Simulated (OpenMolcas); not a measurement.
**BH2ClO (SMILES OBCl), step by step**

Aim: the energy (HF/ANO-RCC-MB), then a single-point energy (CASSCF(2,2)/ANO-RCC-VDZP), then an energy scan (CASPT2(2,2)/ANO-RCC-VDZP), then an energy scan (SC-NEVPT2(2,2)/ANO-RCC-VDZP), then the energy along one coordinate (MC-PDFT[tPBE](2,2)/ANO-RCC-VDZP) of BH2ClO. 

Program for the calculation: OpenMolcas 26.06.

## 1. Starting point

The species is BH2ClO (5 atoms), meant as a singlet with charge 0. SMILES: `OBCl`. The shape is that of a PBE0-D4/def2-TZVP optimisation. This is one conformer, not always the lowest.

Bond lengths: O1–B2 1.340 Å, B2–Cl3 1.766 Å, O1–H4 0.963 Å, B2–H5 1.189 Å. Angles: O1–B2–Cl3 121.0°, O1–B2–H5 119.8°, Cl3–B2–H5 119.2°, B2–O1–H4 113.9°.

## 2. The energy at HF/ANO-RCC-MB (DKH2) (run 1)

File input.xyz:

```xyz
5

O     -0.863300    -0.618600    -0.002900
B      0.379000    -0.137200     0.137900
Cl     0.788600     1.496000    -0.395300
H     -1.477700     0.001200    -0.409700
H      1.223300    -0.815100     0.628600
```

File step1.input:

```
&GATEWAY
  Coord=input.xyz
  Basis=ANO-RCC-MB
  Group=NoSym

&SEWARD

&SCF
  PrOrbitals=0

&LOCALISATION
  Occupied
  Freeze
  Pipek-Mezey

&LOCALISATION
  FileOrb=$Project.LocOrb
  Virtual
  Pipek-Mezey
```

Command:

```console
$ export MOLCAS_MEM=1860
$ pymolcas step1.input > step1.log
```

Log, cut to the lines that bear on the results:

```text
--- Start Module: gateway ---
[...]
--- Stop Module: gateway /rc=_RC_ALL_IS_WELL_ ---
[...]
      Basis functions           21
[...]
       Convergence after   9 Iterations
[...]
::    Total SCF energy                               -561.6206957867
[...]
      Total spin, S                                     0.0000000000
[...]
      Total electronic charge=   32.000000
      Total            charge=   -0.000000
[...]
      Dipole Moment (debye):
      Origin of the operator (angstrom)=    0.2764    0.6265   -0.1896
                   X= -1.1756E+00               Y=  9.7710E-02               Z= -3.5053E-01           Total=  1.2307E+00
      Quadrupole Moment (debye*angstrom):
[...]
--- Start Module: localisation ---
[...]
--- Stop Module: localisation /rc=_RC_ALL_IS_WELL_ ---
--- Start Module: localisation ---
[...]
--- Stop Module: localisation /rc=_RC_ALL_IS_WELL_ ---
[...]
```

Run time: 3.6 s. Hardware: 1 thread of Intel Xeon Platinum 8259CL at 2.50GHz (Skylake/Cascade Lake), shared host; peak memory 0.38 GiB.

## 3. The energy at CASSCF(2,2)/ANO-RCC-VDZP (DKH2) (run 2)

input.xyz is that of step 2.

File step2.input:

```
&GATEWAY
 Coord=input.xyz
 Basis=ANO-RCC-MB
 Group=NoSym

&SEWARD

&RASSCF
 FileOrb=$CurrDir/step1.LocOrb
 Alter=2
 1 12 16
 1 17 20
 Spin=1
 Nactel=2 0 0
 Inactive=15
 Ras2=2
 OrbListing=Nothing
>>> COPY $Project.RunFile RUNFIL1
>>> COPY $Project.RasOrb INPORB

&GATEWAY
 Coord=input.xyz
 Basis=ANO-RCC-VDZP
 Group=NoSym

&SEWARD
>>> COPY $Project.RunFile RUNFIL2

&EXPBAS

&RASSCF
 FileOrb=$Project.ExpOrb
 Spin=1
 Nactel=2 0 0
 Inactive=15
 Ras2=2
 OrbListing=Nothing
 OrbAppear=Compact
```

Command:

```console
$ export MOLCAS_MEM=1860
$ pymolcas step2.input > step2.log
```

Log, cut to the lines that bear on the results:

```text
--- Start Module: gateway ---
[...]
      Basis functions           21
[...]
      Number of active orbitals                  2
[...]
      Spin quantum number                      0.0
[...]
      Active orbitals                            2
[...]
      Number of CSFs                             3
[...]
      Number of root(s) required                 1
[...]
      Convergence after  7 iterations
[...]
      printout of CI-coefficients larger than  0.05 for root  1
      energy=    -561.632540
      conf/sym  11     Coeff  Weight
             1  20   0.99611 0.99223
             3  02  -0.08814 0.00777
      Natural orbitals and occupation numbers for root  1
      sym 1:   1.984462   0.015538
      ************************************************************************************************************************
      *                                                    Final results                                                     *
[...]
::    RASSCF root number  1 Total energy:   -561.63254040
[...]
      Basis functions           56
[...]
      Convergence after 12 iterations
[...]
::    RASSCF root number  1 Total energy:   -561.84539409
[...]
      Total electronic charge=   32.000000
      Total            charge=   -0.000000
[...]
```

Wall time 11 s (1 thread of Intel Xeon Platinum 8259CL at 2.50GHz (Skylake/Cascade Lake), shared host); peak memory 0.39 GiB.

## 4. The energy along one coordinate at CASPT2(2,2)/ANO-RCC-VDZP (DKH2, ipea shift 0.25 Eh, pt2 variant SS) (run 3)

File step3.inp:

```
>>> EXPORT MOLCAS_PRINT=2
>>> COPY $CurrDir/step2.RasOrb $Project.RasOrb
>>> ForEach K in (1, 2, 3, 4, 5, 6, 7, 8, 9)
&GATEWAY
COORD = $CurrDir/point$K.xyz
BASIS = ANO-RCC-VDZP
GROUP = NoSym
&SEWARD
&RASSCF
FILEORB = $Project.RasOrb
SPIN = 1
NACTEL = 2 0 0
INACTIVE = 15
RAS2 = 2
ORBLISTING = Nothing
ORBAPPEAR = Compact
&CASPT2
IMAGINARY = 0.2
FROZEN = 7
>>> EndDo
```

Command:

```console
$ export MOLCAS_MEM=1860
$ pymolcas step3.inp > step3.log
```

Log:

```text
--- Start Module: gateway ---

                                              &GATEWAY

                       available to each process: 1.9 GB of memory, 1 thread

++    Symmetry information:
      ---------------------

                    Character Table for C1

                             E
                    a        1  x, y, xy, Rz, z, xz, Ry, yz, Rx, I
--

++    Basis set information:
      ----------------------

      Basis set label: O.ANO-RCC...3S2P1D.

      Electronic valence basis set:
      ------------------
      Associated Effective Charge   8.000000 au
      Associated Actual Charge      8.000000 au
      Nuclear Model: Point charge

      Shell  nPrim  nBasis  Cartesian Spherical Contaminant
         s      14       3        X
         p       9       2        X
         d       4       1                 X

      Basis set label: B.ANO-RCC...3S2P1D.

      Electronic valence basis set:
      ------------------
      Associated Effective Charge   5.000000 au
      Associated Actual Charge      5.000000 au
      Nuclear Model: Point charge

      Shell  nPrim  nBasis  Cartesian Spherical Contaminant
         s      14       3        X
         p       9       2        X
         d       5       1                 X

      Basis set label: CL.ANO-RCC...4S3P1D.

      Electronic valence basis set:
      ------------------
      Associated Effective Charge  17.000000 au
      Associated Actual Charge     17.000000 au
      Nuclear Model: Point charge

      Shell  nPrim  nBasis  Cartesian Spherical Contaminant
         s      17       4        X
         p      12       3        X
         d       5       1                 X

      Basis set label: H.ANO-RCC...2S1P.

      Electronic valence basis set:
      ------------------
      Associated Effective Charge   1.000000 au
      Associated Actual Charge      1.000000 au
      Nuclear Model: Point charge

      Shell  nPrim  nBasis  Cartesian Spherical Contaminant
         s       8       2        X
         p       4       1        X
--

++    Molecular structure info:
      -------------------------

                    ************************************************
                    **** Cartesian Coordinates / bohr, angstrom ****
                    ************************************************

     Center  Label                x              y              z                     x              y              z
        1      O1              -1.471993      -1.296976       0.087166             -0.778945      -0.686330       0.046126
        2      B2               0.875614      -0.387262       0.353239              0.463355      -0.204930       0.186926
        3      CL3              1.649646       2.699039      -0.654363              0.872955       1.428270      -0.346274
        4      H4              -2.633040      -0.125723      -0.681575             -1.393345      -0.066530      -0.360674
        5      H5               2.311702      -1.540316       1.187882              1.223300      -0.815100       0.628600

                    ***************************************
                    *    InterNuclear Distances / bohr    *
                    ***************************************

               1 O1            2 B2            3 CL3           4 H4            5 H5
    1 O1       0.000000
    2 B2       2.531725        0.000000
    3 CL3      5.124707        3.337610        0.000000
    4 H4       1.819567        3.667410        5.130441        0.000000
    5 H5       3.948055        2.022007        4.669509        5.472332        0.000000

                    *******************************************
                    *    InterNuclear Distances / angstrom    *
                    *******************************************

               1 O1            2 B2            3 CL3           4 H4            5 H5
    1 O1       0.000000
    2 B2       1.339731        0.000000
    3 CL3      2.711878        1.766187        0.000000
    4 H4       0.962874        1.940710        2.714913        0.000000
    5 H5       2.089221        1.070000        2.470998        2.895833        0.000000

                    **************************************
                    *    Valence Bond Angles / degree    *
                    **************************************
                          Atom centers                 Phi
                      2 B2       1 O1       4 H4       113.88
                      1 O1       2 B2       5 H5       119.81

           ***************************************************************
           *              Valence Dihedral Angles / degree               *
           ***************************************************************
                    Atom centers                       Phi1     Phi2     Theta
           4 H4       1 O1       2 B2       5 H5        113.88   119.81  -180.00
--

            Nuclear Potential Energy             85.20097705 au

--- Stop Module: gateway /rc=_RC_ALL_IS_WELL_ ---

--- Start Module: seward ---

                                              &SEWARD

                       available to each process: 1.9 GB of memory, 1 thread

[... 130 lines left out ...]
      Convergence after 10 iterations
[... 12 lines left out ...]
      conf/sym  11     Coeff  Weight
[... 14 lines left out ...]
      RASSCF energy for state  1                   -561.83530830
[... 42 lines left out ...]
      Dipole Moment (debye):
[... 106 lines left out ...]
      Imaginary shift                            0.20
[... 50 lines left out ...]
      Total energy:            -562.2441150934
[... 286 lines left out ...]
                                         RASSCF iterations: Energy and convergence statistics
[... 21 lines left out ...]
      energy=    -561.845398
[... 11 lines left out ...]
++    Final optimization conditions:
[... 17 lines left out ...]
      Von Neumann Entropy (Root   1) =  0.06764
[... 93 lines left out ...]
 ###    WARNING: User changed nr of frozen orbitals.                         ###
[... 88 lines left out ...]
      Reference energy:        -561.8453975188
[... 220 lines left out ...]
      Nuclear repulsion energy =   84.29961523
[... 89 lines left out ...]
      printout of CI-coefficients larger than  0.05 for root  1
[... 9 lines left out ...]
      *                                                    Final results                                                     *
[... 19 lines left out ...]
::    RASSCF root number  1 Total energy:   -561.84159452
[... 82 lines left out ...]
      Spin density orbitals for root   1 are written to the SPDORB.1 file
[... 98 lines left out ...]
  FINAL CASPT2 RESULT:
[... 32 lines left out ...]
::    CASPT2 Root  1     Total energy:   -562.24855984
[... 277 lines left out ...]
      Note: transformation to natural orbitals
[... 8 lines left out ...]
      Natural orbitals and occupation numbers for root  1
[... 20 lines left out ...]
      Final state energy(ies):
[... 84 lines left out ...]
      Natural orbitals for root   1 are written to the RASORB.1 file
[... 72 lines left out ...]
 Compute H0 matrices for state    1
[... 33 lines left out ...]
      Reference weight:           0.87634
[... 286 lines left out ...]
      Convergence after  9 iterations
[... 12 lines left out ...]
      conf/sym  11     Coeff  Weight
[... 14 lines left out ...]
      RASSCF energy for state  1                   -561.79087045
[... 42 lines left out ...]
      Dipole Moment (debye):
[... 106 lines left out ...]
      Imaginary shift                            0.20
[... 49 lines left out ...]
      Total energy:            -562.1949610776
[... 277 lines left out ...]
                                         RASSCF iterations: Energy and convergence statistics
[... 21 lines left out ...]
      energy=    -561.752958
[... 11 lines left out ...]
++    Final optimization conditions:
[... 17 lines left out ...]
      Von Neumann Entropy (Root   1) =  0.35675
[... 93 lines left out ...]
 ###    WARNING: User changed nr of frozen orbitals.                         ###
[... 87 lines left out ...]
      Reference energy:        -561.7529580044
[... 213 lines left out ...]
      Nuclear repulsion energy =   81.92611626
[... 89 lines left out ...]
      printout of CI-coefficients larger than  0.05 for root  1
[... 9 lines left out ...]
      *                                                    Final results                                                     *
[... 19 lines left out ...]
::    RASSCF root number  1 Total energy:   -561.71957429
[... 82 lines left out ...]
      Spin density orbitals for root   1 are written to the SPDORB.1 file
[... 96 lines left out ...]
  FINAL CASPT2 RESULT:
[... 30 lines left out ...]
::    CASPT2 Root  1     Total energy:   -562.12005712
[... 270 lines left out ...]
      Note: transformation to natural orbitals
[... 8 lines left out ...]
      Natural orbitals and occupation numbers for root  1
[... 20 lines left out ...]
      Final state energy(ies):
[... 84 lines left out ...]
      Natural orbitals for root   1 are written to the RASORB.1 file
[... 72 lines left out ...]
 Compute H0 matrices for state    1
[... 32 lines left out ...]
      Reference weight:           0.87653
[... 285 lines left out ...]
      Convergence after  9 iterations
[... 12 lines left out ...]
      conf/sym  11     Coeff  Weight
[... 14 lines left out ...]
      RASSCF energy for state  1                   -561.68596749
[... 42 lines left out ...]
      Dipole Moment (debye):
[... 35 lines left out ...]
      Atom A       Atom B       Bond Order
      -------------------------------------------------------------------------------------
      NBO located      0.998 non-bonded electrons on atom O1
      NBO located      0.994 non-bonded electrons on atom B2
      NBO located      1.009 non-bonded electrons on atom CL3
      NBO located      0.999 non-bonded electrons on atom CL3
      NBO located      1.000 non-bonded electrons on atom CL3
      NBO located      1.000 non-bonded electrons on atom CL3
      NBO located      1.000 non-bonded electrons on atom CL3
      NBO located      1.000 non-bonded electrons on atom CL3
      The remaining    9.014 electrons are to be considered as diffuse
--

--

      Average orbitals are written to the RASORB file
      Natural orbitals for root   1 are written to the RASORB.1 file
      Spin density orbitals for root   1 are written to the SPDORB.1 file

--- Stop Module: rasscf /rc=_RC_ALL_IS_WELL_ ---
--- Module rasscf spent 1 second ---

--- Start Module: caspt2 ---

                                              &CASPT2

                       available to each process: 1.9 GB of memory, 1 thread

 ###############################################################################
 ###    WARNING: User changed nr of frozen orbitals.                         ###
 ###############################################################################

++    Wave function specifications:
      -----------------------------

      Number of closed shell electrons          16
      Number of electrons in active shells       2
      Max number of holes in RAS1 space          0
      Max number of electrons in RAS3 space      0
      Number of inactive orbitals                8
      Number of active orbitals                  2
      Number of secondary orbitals              39
      Spin quantum number                      0.0
      State symmetry                             1
      Number of CSFs                             3
      Number of CASSCF root(s) available         1
      CASPT2 state passed to geometry opt.       1
      A file JOBMIX will be created
      This is a CASSCF or RASSCF reference function
--

++    Orbital specifications:
      -----------------------

      Symmetry species                           1
                                                 a
      Frozen orbitals                            7
      Inactive orbitals                          8
      Active orbitals                            2
      Secondary orbitals                        39
      Deleted orbitals                           0
      Number of basis functions                 56
--

++    CASPT2 specifications:
      ----------------------

      Type of calculation                        SS-CASPT2
      Fock operator                              state-specific
      IPEA shift                                 0.25
      Real shift                                 0.00
      Imaginary shift                            0.20
      The input orbitals will be transformed to quasi-canonical
--

--------------------------------------------------------------------------------
 Estimated memory requirements:
  POLY3 :                   250070
  RHS:                      282882
  SIGMA :                   306160
  PRPCTL:                        0
 Available workspace:    232489168

++ CASPT2 computation for group   1

********************************************************************************
 Multi-State initialization phase begins for group   1
--------------------------------------------------------------------------------
********************************************************************************
 Compute H0 matrices for state    1
--------------------------------------------------------------------------------
--------------------------------------------------------------------------------
 H0 matrices have been computed.

********************************************************************************
  CASPT2 EQUATION SOLUTION
--------------------------------------------------------------------------------

  Total nr of CASPT2 parameters:
   Before reduction:       84245
   After  reduction:       80314

 Variance of |WF0>:       1.3358828550

 The contributions to the second order correlation energy in atomic units.
-----------------------------------------------------------------------------------------------------------------------------
  IT.      VJTU        VJTI        ATVX        AIVX        VJAI        BVAT        BJAT        BJAI        TOTAL       RNORM
-----------------------------------------------------------------------------------------------------------------------------
   1     0.000000   -0.000025   -0.000000   -0.002434   -0.008721   -0.000233   -0.020296   -0.362405   -0.394114    0.001009
   2     0.000000   -0.000025   -0.000000   -0.002462   -0.008728   -0.000233   -0.020309   -0.362423   -0.394181    0.000133
   3     0.000000   -0.000025   -0.000000   -0.002463   -0.008727   -0.000233   -0.020308   -0.362420   -0.394176    0.000013
   4     0.000000   -0.000025   -0.000000   -0.002463   -0.008727   -0.000233   -0.020307   -0.362420   -0.394175    0.000001
-----------------------------------------------------------------------------------------------------------------------------

  FINAL CASPT2 RESULT:

      Reference energy:        -561.6859674922
      E2 (Non-variational):      -0.3941753854
      Shift correction:          -0.0023094037
      E2 (Variational):          -0.3964847891
      Total energy:            -562.0824522813
      Residual norm:              0.0000001800
      Reference weight:           0.87740

      Contributions to the CASPT2 correlation energy
      Active & Virtual Only:         -0.0002330902
      One Inactive Excited:          -0.0227700499
      Two Inactive Excited:          -0.3711722452

++ Denominators, etc.
--------------------------------------------------------------------------------------------------------------
 Report on small energy denominators, large coefficients, and large energy contributions.
CASE  SYMM ACTIVE-MIX  NON-ACTIVE INDICES          DENOMINATOR     RHS VALUE       COEFFICIENT     CONTRIBUTION
BJAIP    1  Se1.019 In1.012 Se1.019 In1.012         1.43951220      0.04869057     -0.03318380     -0.00161574
BJAIP    1  Se1.019 In1.012 Se1.035 In1.012         2.10430817      0.05982876     -0.02817703     -0.00168580
BJAIP    1  Se1.035 In1.012 Se1.035 In1.012         2.76910414      0.07262261     -0.02608993     -0.00189472
BJAIP    1  Se1.032 In1.014 Se1.032 In1.014         2.31436070      0.06296973     -0.02700658     -0.00170060
BJAIP    1  Se1.031 In1.015 Se1.031 In1.015         2.27479542      0.06226712     -0.02724640     -0.00169655
BJAIM    1  Se1.030 In1.014 Se1.030 In1.015         2.23912875     -0.08215902      0.03645918     -0.00299545
BJAIM    1  Se1.031 In1.014 Se1.031 In1.015         2.29457806      0.06453941     -0.02787744     -0.00179919
--

   (Skipping property calculation,
    use PROP keyword to activate)
--

  Total CASPT2 energies:
::    CASPT2 Root  1     Total energy:   -562.08245228

  A NEW JOBIPH FILE NAMED 'JOBMIX' IS PREPARED.
********************************************************************************
--- Stop Module: caspt2 /rc=_RC_ALL_IS_WELL_ ---

>>> END FOREACH

.##################.
.# Happy landing! #.
.##################.

    Timing: Wall=76.40 User=68.33 System=7.91
```

Wall time 77 s (1 thread of Intel Xeon Platinum 8259CL at 2.50GHz (Skylake/Cascade Lake), shared host); peak memory 0.39 GiB.

The scan, from its lowest point:

```
H5–B2 (Å)  energy (kJ/mol)
    1.070             24.0
    1.189              0.0
    1.308             12.4
    1.486             64.0
    1.724            153.1
    2.021            257.2
    2.378            349.7
    2.853            417.1
    3.566            448.5
```

(Part 1 of 3 ends here.)
